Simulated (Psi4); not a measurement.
# SiH3 (silyl radical): UB3LYP/cc-pVTZ

What is the energy change on altering one bond length of SiH3 (silyl radical) at UB3LYP/cc-pVTZ? 

Program for the calculation: Psi4 1.11.

## 1. The structure to begin with

The species is SiH3 (4 atoms), meant as a doublet with charge 0. SMILES: `[SiH3]`. The shape is that of a PBE0-D4/def2-TZVP optimisation.

Bond lengths: Si1–H2 1.486 Å, Si1–H3 1.486 Å, Si1–H4 1.486 Å. Angles: H2–Si1–H3 111.2°, H2–Si1–H4 111.2°, H3–Si1–H4 111.2°.

## 2. Energy and forces at UB3LYP/cc-pVTZ

Input file h3si.xyz:

```xyz
4
H3Si
Si     0.293780    -0.026900    -0.164030
H      0.559150     0.665300     1.123900
H     -0.224040    -1.401650     0.060130
H     -0.628890     0.763250    -1.019990
```

Input file calc.py:

```python
import psi4

psi4.set_memory(1600000000)
psi4.set_num_threads(1)
psi4.set_output_file('psi4.out', False)

with open('h3si.xyz') as f:
    atoms = ''.join(f.readlines()[2:])
molecule = psi4.geometry('0 2\n' + atoms + 'symmetry c1\nno_reorient\nno_com')

psi4.set_options({
    'basis': 'cc-pVTZ',
    'reference': 'uks',
    'puream': True,
    'e_convergence': 1e-09,
    'd_convergence': 1e-08,
    'scf_type': 'pk',
    'dft_radial_points': 99,
    'dft_spherical_points': 590,
    'maxiter': 100,
})

e, wfn = psi4.gradient('b3lyp', molecule=molecule, return_wfn=True)
psi4.oeprop(wfn, 'QUADRUPOLE', 'MAYER_INDICES', 'WIBERG_LOWDIN_INDICES')
print('gradient / Eh bohr^-1')
print(e.np.round(6))
print(f'energy = {wfn.energy():.10f} Eh')
```

Command:

```sh
python calc.py
```

psi4.out:

```text
[...]
  Running in c1 symmetry.
[...]
  Nuclear repulsion =   15.603296005737016
[...]
  Multiplicity = 2
[...]
  Nalpha       = 9
  Nbeta        = 8
[...]
    Number of basis functions: 76
[...]
   @UKS iter   1:  -291.22691579637348   -3.24362e-01   3.61483e-03 ADIIS/DIIS
[...]
   @UKS iter   9:  -291.26516458790945   -4.32010e-12   4.94565e-09 DIIS
[...]
   @S^2 Observed:                7.519294006E-01
[...]
    Orbital Energies [Eh]
    ---------------------
    Alpha Occupied:
       1A    -66.145173     2A     -5.290032     3A     -3.652868
       4A     -3.646547     5A     -3.646547     6A     -0.543661
       7A     -0.362742     8A     -0.362740     9A     -0.224028
    Alpha Virtual:
      10A      0.033225    11A      0.033227    12A      0.037765
      13A      0.145944    14A      0.183020    15A      0.183020
      16A      0.186729    17A      0.186730    18A      0.232313
      19A      0.307673    20A      0.307674    21A      0.330912
      22A      0.380792    23A      0.553109    24A      0.553109
      25A      0.642319    26A      0.703496    27A      0.703496
[...]
  @UKS Final Energy:  -291.26516458790945
   => Energetics <=
    Nuclear Repulsion Energy =             15.6032960057370165
    One-Electron Energy =                -433.6332555294526401
    Two-Electron Energy =                 144.4872314250590648
    DFT Exchange-Correlation Energy =     -17.7224364892529600
    Empirical Dispersion Energy =           0.0000000000000000
    VV10 Nonlocal Energy =                  0.0000000000000000
    Total Energy =                       -291.2651645879095099
[...]
  -Total Gradient:
     Atom            X                  Y                   Z
    ------   -----------------  -----------------  -----------------
       1       -0.000256310758     0.000022982100     0.000142078874
       2        0.000294752391     0.000201482884     0.000293635381
       3        0.000045478502    -0.000457630534    -0.000045416733
       4       -0.000083859909     0.000233197405    -0.000390359715
[...]
 Multipole Moments:
 ------------------------------------------------------------------------------------
     Multipole            Electronic (a.u.)      Nuclear  (a.u.)        Total (a.u.)
 ------------------------------------------------------------------------------------
 L = 1.  Multiply by 2.5417464519 to convert [e a0] to [Debye]
 Dipole X            :         -7.1988730            7.2171286            0.0182557
 Dipole Y            :          0.6591636           -0.6608372           -0.0016736
 Dipole Z            :          4.0194143           -4.0296142           -0.0101999
 Magnitude           :                                                    0.0209788
 L = 2.  Multiply by 1.3450342976 to convert [e a0^2] to [Debye ang]
 Quadrupole XX       :        -19.0667151            7.0229951          -12.0437201
 Quadrupole XY       :         -0.3272860            0.3406450            0.0133590
[...]
```

Standard output:

```text
gradient / Eh bohr^-1
[[-2.56e-04  2.30e-05  1.42e-04]
 [ 2.95e-04  2.01e-04  2.94e-04]
 [ 4.50e-05 -4.58e-04 -4.50e-05]
 [-8.40e-05  2.33e-04 -3.90e-04]]
energy = -291.2651645879 Eh
```

Run time: 11 s. Hardware: 1 thread of Intel Xeon 6975P-C (Granite Rapids), shared host; peak memory 0.94 GiB.

## 3. The distorted shape: the energy at UB3LYP/cc-pVTZ

Input file input.in:

```
memory 1600 mb

molecule {
  0 2
  Si
  H 1 1.486044
  H 1 1.9319 2 111.24812
  H 1 1.486043 2 111.2484 3 124.64039
  symmetry c1
  no_reorient
  no_com
}

set {
  reference            uks
  puream               true
  e_convergence        1e-09
  d_convergence        1e-08
  scf_type             pk
  dft_radial_points    99
  dft_spherical_points 590
  maxiter              100
}

E, wfn = energy("b3lyp/cc-pVTZ", return_wfn=True)
oeprop(wfn, "LOWDIN_CHARGES", "MAYER_INDICES", "QUADRUPOLE")
```

Command:

```sh
psi4 input.in input.out -n 1
```

input.out:

```text
[...]
  Running in c1 symmetry.
[...]
  Nuclear repulsion =   14.394970167900633
[...]
  Multiplicity = 2
[...]
  Nalpha       = 9
  Nbeta        = 8
[...]
    Number of basis functions: 76
[...]
   @UKS iter   1:  -291.19590878871333   -3.78388e-01   3.39218e-03 DIIS/ADIIS
[...]
   @UKS iter  12:  -291.22998572544958   -3.75167e-12   1.58611e-09 DIIS
[...]
   @S^2 Observed:                7.518902624E-01
[...]
    Orbital Energies [Eh]
    ---------------------
    Alpha Occupied:
       1A    -66.172020     2A     -5.311586     3A     -3.674284
       4A     -3.668965     5A     -3.667802     6A     -0.535714
       7A     -0.371876     8A     -0.324765     9A     -0.230411
    Alpha Virtual:
      10A     -0.032298    11A      0.031654    12A      0.032223
      13A      0.146005    14A      0.179239    15A      0.183255
      16A      0.183525    17A      0.192337    18A      0.228402
      19A      0.293299    20A      0.305561    21A      0.329645
      22A      0.341635    23A      0.481303    24A      0.549210
      25A      0.609840    26A      0.655758    27A      0.688351
[...]
  @UKS Final Energy:  -291.22998572544958
   => Energetics <=
    Nuclear Repulsion Energy =             14.3949701679006328
    One-Electron Energy =                -431.0362415550997071
    Two-Electron Energy =                 143.0682945065365743
    DFT Exchange-Correlation Energy =     -17.6570088447870930
    Empirical Dispersion Energy =           0.0000000000000000
    VV10 Nonlocal Energy =                  0.0000000000000000
    Total Energy =                       -291.2299857254495805
[...]
 Multipole Moments:
 ------------------------------------------------------------------------------------
     Multipole            Electronic (a.u.)      Nuclear  (a.u.)        Total (a.u.)
 ------------------------------------------------------------------------------------
 L = 1.  Multiply by 2.5417464519 to convert [e a0] to [Debye]
 Dipole X            :         -0.9520979            0.9632565            0.0111586
 Dipole Y            :         -1.1162079            0.8565646           -0.2596433
 Dipole Z            :         -0.1018560            0.2090915            0.1072355
 Magnitude           :                                                    0.2811381
 L = 2.  Multiply by 1.3450342976 to convert [e a0^2] to [Debye ang]
 Quadrupole XX       :        -16.6979727            4.4187436          -12.2792291
 Quadrupole XY       :          3.4009217           -3.3976401            0.0032816
[...]
```

Run time: 9.9 s. Hardware: 1 thread of Intel Xeon 6975P-C (Granite Rapids), shared host; peak memory 0.93 GiB.

## 4. Summary of results

At UB3LYP/cc-pVTZ:

| quantity | value |
| --- | --- |
| first shape: total energy | -291.26516 Eh |
| first shape: dipole moment | 0.05 D |
| first shape: HOMO energy (highest over α and β) | -6.10 eV |
| first shape: LUMO energy (lowest over α and β) | -2.94 eV |
| first shape: ⟨S²⟩ | 0.752 |
| first shape: largest force on an atom | 0.024 eV/Å |
| distorted shape: total energy | -291.22999 Eh |
| distorted shape: dipole moment | 0.71 D |
| distorted shape: HOMO energy (highest over α and β) | -6.27 eV |
| distorted shape: LUMO energy (lowest over α and β) | -3.20 eV |
| distorted shape: ⟨S²⟩ | 0.752 |
| energy change with the Si1–H3 bond stretched from 1.486 to 1.932 Å | 0.957 eV |

What this shows: With the Si1–H3 bond stretched from 1.486 to 1.932 Å the energy rises by 0.96 eV (92.4 kJ/mol).
